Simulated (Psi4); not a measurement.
**CF3 (trifluoromethyl radical) at UOMP2/def2-SVPD (density fitting for correlation)**

Aim: the energy change on altering one bond length of CF3 (trifluoromethyl radical) at UOMP2/def2-SVPD (density fitting for correlation), from 2 runs. 

Program for the calculation: Psi4 1.11.

1 further run of the same task is left out (set aside as unsound or not needed).

## Step 1: The system as given

CF3: 4 atoms, total charge 0, spin state doublet. As SMILES, `F[C](F)F`. The coordinates come from a PBE0-D4/def2-TZVP relaxation.

Bond lengths: F1–C2 1.313 Å, C2–F3 1.313 Å, C2–F4 1.313 Å. Angles: F1–C2–F3 111.4°, F1–C2–F4 111.4°, F3–C2–F4 111.4°.

## Step 2: A single-point energy at UOMP2/def2-SVPD (density fitting for correlation)

Input file job.dat:

```
memory 1600 mb

molecule geom {
  0 2
  F
  C 1 r2
  F 2 r3 1 a3
  F 2 r4 3 a4 1 d4

  r2 = 1.312738
  r3 = 1.31262
  a3 = 111.41281
  r4 = 1.312721
  a4 = 111.39411
  d4 = 125.06173
  symmetry c1
}

set {
  reference uhf
  puream true
  e_convergence 1e-09
  d_convergence 1e-08
  scf_type pk
  num_frozen_docc 4
  maxiter 100
}

E = energy('omp2/def2-SVPD')
print_variables()
```

Command:

```bash
$ psi4 -n 1 job.dat job.out
```

job.out:

```text
[...]
  Running in c1 symmetry.
[...]
  Nuclear repulsion =  124.596028103580508
[...]
  Multiplicity = 2
[...]
  Nalpha       = 17
  Nbeta        = 16
[...]
    Number of basis functions: 89
[...]
   @UHF iter   1:  -335.78075443020327   -3.90008e-01   5.48592e-03 DIIS/ADIIS
[...]
   @UHF iter  13:  -335.88023781224211   -4.03588e-12   4.84421e-09 DIIS
[...]
   @S^2 Observed:                7.539915089E-01
[...]
    Orbital Energies [Eh]
    ---------------------
    Alpha Occupied:
       1A    -26.373641     2A    -26.373607     3A    -26.373543
       4A    -11.539016     5A     -1.752287     6A     -1.654509
       7A     -1.654443     8A     -0.994366     9A     -0.866362
      10A     -0.866332    11A     -0.859208    12A     -0.749643
      13A     -0.749613    14A     -0.704644    15A     -0.704613
      16A     -0.683250    17A     -0.486049
    Alpha Virtual:
      18A      0.100262    19A      0.155289    20A      0.155294
      21A      0.169196    22A      0.221391    23A      0.221397
      24A      0.243214    25A      0.243221    26A      0.249923
[...]
  @UHF Final Energy:  -335.88023781224211
   => Energetics <=
    Nuclear Repulsion Energy =            124.5960281035805082
    One-Electron Energy =                -714.9718007991632476
    Two-Electron Energy =                 254.4955348833406390
    Total Energy =                       -335.8802378122421715
  UHF NO Occupations:
  HONO-2 :   15  A 1.9996703
  HONO-1 :   16  A 1.9989897
[...]
 Multipole Moments:
 ------------------------------------------------------------------------------------
     Multipole            Electronic (a.u.)      Nuclear  (a.u.)        Total (a.u.)
 ------------------------------------------------------------------------------------
 L = 1.  Multiply by 2.5417464519 to convert [e a0] to [Debye]
 Dipole X            :          0.0523375            0.1641494            0.2164869
 Dipole Y            :          0.0269151            0.0852969            0.1122121
 Dipole Z            :          0.0185836            0.0581914            0.0767751
 Magnitude           :                                                    0.2556414
[...]
	Warning: cc_lambda option is changed to TRUE
	For this residual convergence, default PCG convergence is:     1.00e-07
[...]
	DF-SCS-MP2 Total Energy (a.u.)     :  -336.53549803097843
	DF-SOS-MP2 Total Energy (a.u.)     :  -336.52021937715966
[...]
	DF-SCS-OMP2 Total Energy (a.u.)    :  -336.54529878072537
	DF-SOS-OMP2 Total Energy (a.u.)    :  -336.47771574495886
	DF-SCS(N)-OMP2 Total Energy (a.u.) :  -336.22241194776052
[...]
	DF-OMP2 Total Energy (a.u.)        :  -336.57844114799121
[...]
```

Wall time 27 s (1 thread of AMD EPYC 9R45 (Zen 5), shared host); peak memory 0.3 GiB.

## Step 3: The distorted shape

Input file input.dat:

```
memory 1.6 GB

molecule geom {
  0 2
  F     -1.405656     0.037557     0.348194
  C     -0.039500    -0.059500    -0.286700
  F      0.658900    -1.044900     0.227300
  F      0.608100     1.079500    -0.205900
  symmetry c1
}

set reference uhf
set puream true
set e_convergence 1e-09
set d_convergence 1e-08
set scf_type pk
set num_frozen_docc 4
set maxiter 100

energy_value, wavefunction = energy("omp2/def2-SVPD", return_wfn=True)
print_variables()
```

Command:

```bash
$ psi4 -i input.dat -o output.dat -n 1
```

output.dat:

```text
[...]
  Running in c1 symmetry.
[...]
  Nuclear repulsion =  118.958736363822112
[...]
  Multiplicity = 2
[...]
  Nalpha       = 17
  Nbeta        = 16
[...]
    Number of basis functions: 89
[...]
   @UHF iter   1:  -335.72802951227595   -6.69424e-01   5.93845e-03 DIIS/ADIIS
[...]
   @UHF iter  15:  -335.85111591744942   -5.68434e-12   9.72736e-09 DIIS
[...]
   @S^2 Observed:                7.548466590E-01
[...]
    Orbital Energies [Eh]
    ---------------------
    Alpha Occupied:
       1A    -26.397450     2A    -26.397378     3A    -26.341333
       4A    -11.568537     5A     -1.745817     6A     -1.672347
       7A     -1.583987     8A     -0.999148     9A     -0.864704
      10A     -0.853556    11A     -0.840525    12A     -0.752722
      13A     -0.723779    14A     -0.716741    15A     -0.673284
      16A     -0.669132    17A     -0.513325
    Alpha Virtual:
      18A      0.098789    19A      0.153244    20A      0.156874
      21A      0.168711    22A      0.215111    23A      0.223422
      24A      0.235512    25A      0.239512    26A      0.249270
[...]
  @UHF Final Energy:  -335.85111591744942
   => Energetics <=
    Nuclear Repulsion Energy =            118.9587363638221120
    One-Electron Energy =                -703.8206324233839268
    Two-Electron Energy =                 249.0107801421123668
    Total Energy =                       -335.8511159174494196
  UHF NO Occupations:
  HONO-2 :   15  A 1.9995168
  HONO-1 :   16  A 1.9987054
[...]
 Multipole Moments:
 ------------------------------------------------------------------------------------
     Multipole            Electronic (a.u.)      Nuclear  (a.u.)        Total (a.u.)
 ------------------------------------------------------------------------------------
 L = 1.  Multiply by 2.5417464519 to convert [e a0] to [Debye]
 Dipole X            :          0.3430250            0.0033071            0.3463321
 Dipole Y            :         -0.0251752           -0.0411260           -0.0663012
 Dipole Z            :         -0.1622056           -0.2017596           -0.3639652
 Magnitude           :                                                    0.5067666
[...]
	Warning: cc_lambda option is changed to TRUE
	For this residual convergence, default PCG convergence is:     1.00e-07
[...]
	DF-SCS-MP2 Total Energy (a.u.)     :  -336.51850603556142
	DF-SOS-MP2 Total Energy (a.u.)     :  -336.50336140563661
[...]
	DF-SCS-OMP2 Total Energy (a.u.)    :  -336.53022166995169
	DF-SOS-OMP2 Total Energy (a.u.)    :  -336.46119446541854
	DF-SCS(N)-OMP2 Total Energy (a.u.) :  -336.19778996863829
[...]
	DF-OMP2 Total Energy (a.u.)        :  -336.56363138961336
[...]
```

Run time: 31 s. Hardware: 1 thread of AMD EPYC 9R45 (Zen 5), shared host; peak memory 0.3 GiB.

## Step 4: What came out

Level: UOMP2/def2-SVPD (density fitting for correlation), 4 core orbitals frozen.

```
                                                                   quantity          value
                                                  first shape: total energy  -336.57844 Eh
    first shape: HOMO energy (Hartree–Fock orbitals) (highest over α and β)      -13.23 eV
     first shape: LUMO energy (Hartree–Fock orbitals) (lowest over α and β)        1.63 eV
                   first shape: correlation energy (4 core orbitals frozen)     -698.2 mEh
                             first shape: ⟨S²⟩ of the reference determinant          0.754
                                              distorted shape: total energy  -336.56363 Eh
distorted shape: HOMO energy (Hartree–Fock orbitals) (highest over α and β)      -13.97 eV
 distorted shape: LUMO energy (Hartree–Fock orbitals) (lowest over α and β)        1.21 eV
               distorted shape: correlation energy (4 core orbitals frozen)     -712.5 mEh
                         distorted shape: ⟨S²⟩ of the reference determinant          0.755
          energy change with the F1–C2 bond stretched from 1.313 to 1.510 Å       0.403 eV
```

What this shows: With the F1–C2 bond stretched from 1.313 to 1.510 Å the energy rises by 0.40 eV (9.3 kcal/mol). The first shape isn't relaxed at this level, so the change isn't measured from a minimum.
